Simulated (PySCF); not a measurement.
# C₅H₇F: core binding energies at several levels of theory, part 3 of 4

PySCF 2.14.0. Atoms count from 0. Earlier steps stand in the parts before.

**7. X-ray photoelectron lines: HF, X2C**

What the job is given:

```
{"job": {"kind": "xps", "xc": "HF"}, "charge": 0, "multiplicity": 1}
C      2.691295     0.536497     0.260097
C      1.330214     0.040969     0.152681
C      0.196233    -0.377086     0.065054
C     -1.179737    -0.865607    -0.030319
C     -2.184456     0.249685    -0.238644
F     -1.293305    -1.766286    -1.074165
H      2.708374     1.631805     0.371554
H      3.208459     0.098564     1.128137
H      3.271297     0.282201    -0.640913
H     -1.421518    -1.420329     0.895026
H     -1.950446     0.798857    -1.161647
H     -3.196236    -0.172496    -0.321303
H     -2.159116     0.954038     0.604952
```

Level: delta-SCF UKS HF, pcX-2 on the ionised atom, pcseg-1 elsewhere, spin-free X2C.

Standard output:

```text
ground state, core basis on atom 0 (C), 150 functions
  cycle   1  E = -292.78043219  |g| = 6.13e-01
  cycle   2  E = -292.86700890  |g| = 3.23e-01
  cycle   3  E = -292.88618721  |g| = 7.19e-02
  cycle   4  E = -292.88769086  |g| = 2.27e-02
  cycle   5  E = -292.88781913  |g| = 6.19e-03
  cycle   6  E = -292.88782956  |g| = 1.99e-03
  cycle   7  E = -292.88783107  |g| = 5.55e-04
  cycle   8  E = -292.88783122  |g| = 1.50e-04
  E(ground) = -292.88783122 Eh
hole in C 1s of atom 0
  cycle   1  E = -281.62562658  |g| = 1.49e+00
  cycle   2  E = -281.98272224  |g| = 7.31e-01
  cycle   3  E = -282.15835121  |g| = 1.37e-01
  cycle   4  E = -282.16555129  |g| = 5.88e-02
  cycle   5  E = -282.16730306  |g| = 1.66e-02
  cycle   6  E = -282.16774989  |g| = 9.90e-03
  cycle   7  E = -282.16799400  |g| = 4.48e-03
  cycle   8  E = -282.16805279  |g| = 2.80e-03
  cycle   9  E = -282.16807618  |g| = 2.52e-03
  cycle  10  E = -282.16810046  |g| = 2.37e-03
  cycle  11  E = -282.16818900  |g| = 1.80e-03
  cycle  12  E = -282.16827572  |g| = 8.46e-04
  cycle  13  E = -282.16828787  |g| = 3.20e-04
  E(ion) = -282.16828787 Eh   <S^2> = 0.8107   hole on atom = 1.000   binding energy = 291.694 eV
ground state, core basis on atom 1 (C), 150 functions
  cycle   1  E = -292.89492904  |g| = 3.12e-02
  cycle   2  E = -292.89505043  |g| = 4.83e-03
  cycle   3  E = -292.89505653  |g| = 2.50e-03
  cycle   4  E = -292.89505795  |g| = 5.82e-04
  cycle   5  E = -292.89505807  |g| = 2.73e-04
  E(ground) = -292.89505807 Eh
hole in C 1s of atom 1
  cycle   1  E = -281.65005305  |g| = 1.50e+00
  cycle   2  E = -281.87310977  |g| = 9.90e-01
  cycle   3  E = -282.19392899  |g| = 2.22e-01
  cycle   4  E = -282.21490558  |g| = 5.96e-02
  cycle   5  E = -282.21745932  |g| = 2.83e-02
  cycle   6  E = -282.21932080  |g| = 2.58e-02
  cycle   7  E = -282.22189896  |g| = 2.35e-02
  cycle   8  E = -282.22741758  |g| = 1.72e-02
  cycle   9  E = -282.22937627  |g| = 8.97e-03
  cycle  10  E = -282.22933115  |g| = 6.84e-03
  cycle  11  E = -282.22953735  |g| = 8.29e-04
  cycle  12  E = -282.22953777  |g| = 5.32e-04
  cycle  13  E = -282.22953869  |g| = 1.71e-04
  E(ion) = -282.22953869 Eh   <S^2> = 1.2091   hole on atom = 1.000   binding energy = 290.224 eV
ground state, core basis on atom 2 (C), 150 functions
  cycle   1  E = -292.89550712  |g| = 2.87e-02
  cycle   2  E = -292.89559267  |g| = 1.17e-02
  cycle   3  E = -292.89561844  |g| = 5.98e-03
  cycle   4  E = -292.89562675  |g| = 3.55e-04
  E(ground) = -292.89562675 Eh
hole in C 1s of atom 2
  cycle   1  E = -281.66472293  |g| = 1.50e+00
  cycle   2  E = -281.89546907  |g| = 9.77e-01
  cycle   3  E = -282.21009037  |g| = 2.14e-01
  cycle   4  E = -282.22928710  |g| = 5.62e-02
  cycle   5  E = -282.23155405  |g| = 2.65e-02
  cycle   6  E = -282.23337741  |g| = 2.35e-02
  cycle   7  E = -282.23594959  |g| = 2.03e-02
  cycle   8  E = -282.24015166  |g| = 1.37e-02
  cycle   9  E = -282.24091565  |g| = 4.52e-03
  cycle  10  E = -282.24090816  |g| = 2.75e-03
  cycle  11  E = -282.24093016  |g| = 9.40e-04
  cycle  12  E = -282.24093159  |g| = 4.97e-04
  E(ion) = -282.24093159 Eh   <S^2> = 1.1196   hole on atom = 1.000   binding energy = 289.929 eV
ground state, core basis on atom 3 (C), 150 functions
  cycle   1  E = -292.89595543  |g| = 3.45e-02
  cycle   2  E = -292.89612320  |g| = 7.23e-03
  cycle   3  E = -292.89613523  |g| = 3.27e-03
  cycle   4  E = -292.89613763  |g| = 6.97e-04
  cycle   5  E = -292.89613781  |g| = 2.90e-04
  E(ground) = -292.89613781 Eh
hole in C 1s of atom 3
  cycle   1  E = -281.55188389  |g| = 1.49e+00
  cycle   2  E = -281.84799516  |g| = 8.56e-01
  cycle   3  E = -282.08349521  |g| = 1.83e-01
  cycle   4  E = -282.09630263  |g| = 6.06e-02
  cycle   5  E = -282.09816721  |g| = 2.07e-02
  cycle   6  E = -282.09873964  |g| = 1.40e-02
  cycle   7  E = -282.09914887  |g| = 9.29e-03
  cycle   8  E = -282.09943578  |g| = 5.02e-03
  cycle   9  E = -282.09952745  |g| = 3.59e-03
  cycle  10  E = -282.09958387  |g| = 2.92e-03
  cycle  11  E = -282.09964858  |g| = 2.34e-03
  cycle  12  E = -282.09969018  |g| = 2.04e-03
  cycle  13  E = -282.09974422  |g| = 1.52e-03
  cycle  14  E = -282.09979121  |g| = 6.19e-04
  cycle  15  E = -282.09979578  |g| = 3.06e-04
  E(ion) = -282.09979578 Eh   <S^2> = 0.8323   hole on atom = 1.000   binding energy = 293.783 eV
ground state, core basis on atom 4 (C), 150 functions
  cycle   1  E = -292.88909248  |g| = 2.52e-02
  cycle   2  E = -292.88916071  |g| = 5.80e-03
  cycle   3  E = -292.88916669  |g| = 3.59e-03
  cycle   4  E = -292.88916984  |g| = 7.42e-04
  cycle   5  E = -292.88917003  |g| = 2.54e-04
  E(ground) = -292.88917003 Eh
hole in C 1s of atom 4
  cycle   1  E = -281.65065875  |g| = 1.49e+00
  cycle   2  E = -282.01658018  |g| = 7.36e-01
  cycle   3  E = -282.19220345  |g| = 1.04e-01
  cycle   4  E = -282.19660146  |g| = 3.25e-02
  cycle   5  E = -282.19721866  |g| = 1.70e-02
  cycle   6  E = -282.19766506  |g| = 9.63e-03
  cycle   7  E = -282.19787499  |g| = 4.38e-03
  cycle   8  E = -282.19790868  |g| = 1.48e-03
  cycle   9  E = -282.19791336  |g| = 8.12e-04
  cycle  10  E = -282.19791510  |g| = 6.86e-04
  cycle  11  E = -282.19791757  |g| = 5.95e-04
  cycle  12  E = -282.19792157  |g| = 4.52e-04
  E(ion) = -282.19792157 Eh   <S^2> = 0.7858   hole on atom = 1.000   binding energy = 290.924 eV
ground state, core basis on atom 5 (F), 150 functions
  cycle   1  E = -292.94336974  |g| = 4.00e-02
  cycle   2  E = -292.94347822  |g| = 7.86e-03
  cycle   3  E = -292.94348672  |g| = 4.19e-03
  cycle   4  E = -292.94348973  |g| = 6.37e-04
  cycle   5  E = -292.94348985  |g| = 2.73e-04
  E(ground) = -292.94348985 Eh
hole in F 1s of atom 5
  cycle   1  E = -266.64280137  |g| = 2.56e+00
  cycle   2  E = -267.30828854  |g| = 1.18e+00
  cycle   3  E = -267.54097681  |g| = 8.75e-02
  cycle   4  E = -267.54315360  |g| = 2.79e-02
  cycle   5  E = -267.54351090  |g| = 1.46e-02
  cycle   6  E = -267.54366243  |g| = 4.54e-03
  cycle   7  E = -267.54368575  |g| = 1.66e-03
  cycle   8  E = -267.54369099  |g| = 9.28e-04
  cycle   9  E = -267.54369407  |g| = 6.66e-04
  cycle  10  E = -267.54369610  |g| = 5.56e-04
  cycle  11  E = -267.54369820  |g| = 4.59e-04
  E(ion) = -267.54369820 Eh   <S^2> = 0.7624   hole on atom = 1.000   binding energy = 691.164 eV
```

Wall time 25 s (1 thread of Arm Neoverse V2, shared host); peak memory 0.56 GiB.

The holes in one table. −ε is the ground-state orbital energy:

```tsv
hole	stands for	environment	ΔSCF (eV)	−ε (eV)	⟨S²⟩
C1s on C0	C0	propargylic methyl carbon	291.69	306.5	0.811
C1s on C1	C1	alkyne carbon	290.22 (doubtful)	306.0	1.209
C1s on C2	C2	alkyne carbon	289.93 (doubtful)	305.6	1.120
C1s on C3	C3	propargylic sp3 CH bonded to F	293.78	308.7	0.832
C1s on C4	C4	methyl carbon	290.92	305.8	0.786
F1s on F5	F5	fluorine on an sp3 carbon	691.16	715.7	0.762
```

Doubtful: the ion did not converge, its hole moved, or its ⟨S²⟩ is well above 0.75.

**8. Core holes by ΔSCF: SCAN, X2C**

Settings changed since step 7:

```diff
@@ -1,2 +1,2 @@
-{"job": {"kind": "xps", "xc": "HF"}, "charge": 0, "multiplicity": 1}
+{"job": {"kind": "xps", "basis": "pcX-1"}, "charge": 0, "multiplicity": 1}
 C      2.691295     0.536497     0.260097
```

Method: delta-SCF UKS SCAN, pcX-1 on the ionised atom, pcseg-1 elsewhere, spin-free X2C.

Standard output:

```text
ground state, core basis on atom 0 (C), 129 functions
  cycle   1  E = -294.41550345  |g| = 5.81e-01
  cycle   2  E = -294.37054013  |g| = 7.79e-01
  cycle   3  E = -294.48769615  |g| = 1.34e-01
  cycle   4  E = -294.49076762  |g| = 4.80e-02
  cycle   5  E = -294.49102865  |g| = 3.50e-02
  cycle   6  E = -294.49134228  |g| = 5.40e-03
  cycle   7  E = -294.49134947  |g| = 1.15e-03
  cycle   8  E = -294.49134856  |g| = 3.68e-04
  E(ground) = -294.49699160 Eh
hole in C 1s of atom 0
  cycle   1  E = -283.22069290  |g| = 1.50e+00
  cycle   2  E = -282.52398630  |g| = 1.78e+00
  cycle   3  E = -283.52091747  |g| = 6.94e-01
  cycle   4  E = -283.64270389  |g| = 4.90e-01
  cycle   5  E = -283.76769929  |g| = 6.48e-02
  cycle   6  E = -283.76904967  |g| = 3.65e-02
  cycle   7  E = -283.76950914  |g| = 9.43e-03
  cycle   8  E = -283.76955474  |g| = 4.73e-03
  cycle   9  E = -283.76957937  |g| = 2.07e-03
  cycle  10  E = -283.76959311  |g| = 1.56e-03
  cycle  11  E = -283.76960115  |g| = 1.05e-03
  cycle  12  E = -283.76960760  |g| = 5.96e-04
  cycle  13  E = -283.76960893  |g| = 2.93e-04
  E(ion) = -283.77488581 Eh   <S^2> = 0.7707   hole on atom = 1.000   binding energy = 291.763 eV
ground state, core basis on atom 1 (C), 129 functions
  cycle   1  E = -294.49242411  |g| = 4.66e-02
  cycle   2  E = -294.49115600  |g| = 8.47e-02
  cycle   3  E = -294.49272972  |g| = 2.71e-02
  cycle   4  E = -294.49292114  |g| = 3.51e-03
  cycle   5  E = -294.49292489  |g| = 1.00e-03
  cycle   6  E = -294.49292483  |g| = 2.18e-04
  E(ground) = -294.49939002 Eh
hole in C 1s of atom 1
  cycle   1  E = -283.24460109  |g| = 1.51e+00
  cycle   2  E = -281.92184498  |g| = 2.10e+00
  cycle   3  E = -283.58000669  |g| = 7.08e-01
  cycle   4  E = -283.74201717  |g| = 3.80e-01
  cycle   5  E = -283.80133602  |g| = 1.58e-01
  cycle   6  E = -283.81386496  |g| = 6.07e-02
  cycle   7  E = -283.81543983  |g| = 1.69e-02
  cycle   8  E = -283.81574777  |g| = 1.03e-02
  cycle   9  E = -283.81601112  |g| = 6.21e-03
  cycle  10  E = -283.81613590  |g| = 2.94e-03
  cycle  11  E = -283.81615241  |g| = 1.62e-03
  cycle  12  E = -283.81615667  |g| = 6.10e-04
  cycle  13  E = -283.81615632  |g| = 1.56e-04
  E(ion) = -283.82151204 Eh   <S^2> = 0.8449   hole on atom = 1.000   binding energy = 290.560 eV
ground state, core basis on atom 2 (C), 129 functions
  cycle   1  E = -294.49221466  |g| = 6.34e-02
  cycle   2  E = -294.48550016  |g| = 1.72e-01
  cycle   3  E = -294.49313448  |g| = 9.88e-03
  cycle   4  E = -294.49315689  |g| = 4.05e-03
  cycle   5  E = -294.49316041  |g| = 1.23e-03
  cycle   6  E = -294.49315999  |g| = 2.90e-04
  E(ground) = -294.49976247 Eh
hole in C 1s of atom 2
  cycle   1  E = -283.25718018  |g| = 1.51e+00
  cycle   2  E = -282.08867459  |g| = 2.04e+00
  cycle   3  E = -283.56473082  |g| = 7.50e-01
  cycle   4  E = -283.74866096  |g| = 3.87e-01
  cycle   5  E = -283.81920040  |g| = 1.18e-01
  cycle   6  E = -283.82713012  |g| = 3.41e-02
  cycle   7  E = -283.82776213  |g| = 1.36e-02
  cycle   8  E = -283.82800172  |g| = 9.63e-03
  cycle   9  E = -283.82818221  |g| = 5.73e-03
  cycle  10  E = -283.82828396  |g| = 2.62e-03
  cycle  11  E = -283.82829409  |g| = 1.02e-03
  cycle  12  E = -283.82829458  |g| = 4.32e-04
  E(ion) = -283.83360362 Eh   <S^2> = 0.8329   hole on atom = 1.000   binding energy = 290.241 eV
ground state, core basis on atom 3 (C), 129 functions
  cycle   1  E = -294.49150519  |g| = 4.51e-02
  cycle   2  E = -294.48988253  |g| = 9.05e-02
  cycle   3  E = -294.49181199  |g| = 2.35e-02
  cycle   4  E = -294.49194834  |g| = 5.26e-03
  cycle   5  E = -294.49195194  |g| = 2.48e-03
  cycle   6  E = -294.49195362  |g| = 2.58e-04
  E(ground) = -294.49696248 Eh
hole in C 1s of atom 3
  cycle   1  E = -283.14957257  |g| = 1.50e+00
  cycle   2  E = -280.89846214  |g| = 2.49e+00
  cycle   3  E = -283.37030765  |g| = 8.17e-01
  cycle   4  E = -283.56987885  |g| = 5.42e-01
  cycle   5  E = -283.68404109  |g| = 1.87e-01
  cycle   6  E = -283.69604316  |g| = 1.22e-01
  cycle   7  E = -283.70227627  |g| = 1.76e-02
  cycle   8  E = -283.70244031  |g| = 5.63e-03
  cycle   9  E = -283.70247700  |g| = 2.92e-03
  cycle  10  E = -283.70249159  |g| = 2.02e-03
  cycle  11  E = -283.70249971  |g| = 1.20e-03
  cycle  12  E = -283.70250548  |g| = 7.45e-04
  cycle  13  E = -283.70250796  |g| = 4.96e-04
  E(ion) = -283.70800011 Eh   <S^2> = 0.7749   hole on atom = 1.000   binding energy = 293.583 eV
ground state, core basis on atom 4 (C), 129 functions
  cycle   1  E = -294.49064106  |g| = 4.16e-02
  cycle   2  E = -294.49037174  |g| = 5.28e-02
  cycle   3  E = -294.49098795  |g| = 9.53e-03
  cycle   4  E = -294.49098820  |g| = 9.12e-03
  cycle   5  E = -294.49100772  |g| = 1.89e-03
  cycle   6  E = -294.49100861  |g| = 3.01e-04
  E(ground) = -294.49673373 Eh
hole in C 1s of atom 4
  cycle   1  E = -283.24688068  |g| = 1.50e+00
  cycle   2  E = -282.57710610  |g| = 1.78e+00
  cycle   3  E = -283.68716329  |g| = 4.96e-01
  cycle   4  E = -283.67167773  |g| = 4.95e-01
  cycle   5  E = -283.79643674  |g| = 9.15e-02
  cycle   6  E = -283.79983578  |g| = 4.65e-02
  cycle   7  E = -283.80062096  |g| = 9.48e-03
  cycle   8  E = -283.80066243  |g| = 3.77e-03
  cycle   9  E = -283.80067326  |g| = 1.36e-03
  cycle  10  E = -283.80067529  |g| = 7.38e-04
  cycle  11  E = -283.80067605  |g| = 3.18e-04
  E(ion) = -283.80555110 Eh   <S^2> = 0.7677   hole on atom = 1.000   binding energy = 290.922 eV
ground state, core basis on atom 5 (F), 129 functions
  cycle   1  E = -294.48745050  |g| = 4.55e-02
  cycle   2  E = -294.48724685  |g| = 4.35e-02
  cycle   3  E = -294.48769117  |g| = 1.36e-02
  cycle   4  E = -294.48768985  |g| = 1.41e-02
  cycle   5  E = -294.48774165  |g| = 6.73e-04
  cycle   6  E = -294.48774183  |g| = 1.81e-04
  E(ground) = -294.49523586 Eh
hole in F 1s of atom 5
  cycle   1  E = -268.16758238  |g| = 2.57e+00
  cycle   2  E = -267.55529076  |g| = 2.33e+00
  cycle   3  E = -268.64343743  |g| = 8.69e-01
  cycle   4  E = -268.80780826  |g| = 6.56e-01
  cycle   5  E = -269.02538547  |g| = 2.11e-01
  cycle   6  E = -269.04828263  |g| = 5.66e-02
  cycle   7  E = -269.04987012  |g| = 7.87e-03
  cycle   8  E = -269.04989529  |g| = 4.17e-03
  cycle   9  E = -269.04990567  |g| = 1.06e-03
  cycle  10  E = -269.04990670  |g| = 5.63e-04
  cycle  11  E = -269.04990768  |g| = 3.95e-04
  E(ion) = -269.06278084 Eh   <S^2> = 0.7573   hole on atom = 1.000   binding energy = 692.052 eV
```

Run time: 29 s. Hardware: 1 thread of Arm Neoverse V2, shared host; peak memory 0.56 GiB.

Binding energies by hole, beside the orbital energy of the ground state; the difference holds orbital relaxation and, for a density functional, its self-interaction error:

```tsv
hole	stands for	environment	ΔSCF (eV)	−ε (eV)	⟨S²⟩
C1s on C0	C0	propargylic methyl carbon	291.76	274.3	0.771
C1s on C1	C1	alkyne carbon	290.56	273.7	0.845
C1s on C2	C2	alkyne carbon	290.24	273.4	0.833
C1s on C3	C3	propargylic sp3 CH bonded to F	293.58	276.3	0.775
C1s on C4	C4	methyl carbon	290.92	273.6	0.768
F1s on F5	F5	fluorine on an sp3 carbon	692.05	665.7	0.757
```

[end of part 3 of 4]
